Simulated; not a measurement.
The gradient vanishes at this geometry of OH2 (point group C2v).

```xyz
3

O      0.0000     0.0000    -0.3757
H      0.7549     0.0000     0.1879
H     -0.7549     0.0000     0.1879
```
Charge 0, spin multiplicity 1.

**Question.** Minimum or saddle, according to Hartree-Fock/def2-TZVP, restricted?

**Answer.** Minimum. Harmonic wavenumbers (cm⁻¹): 1734, 4110, 4212.
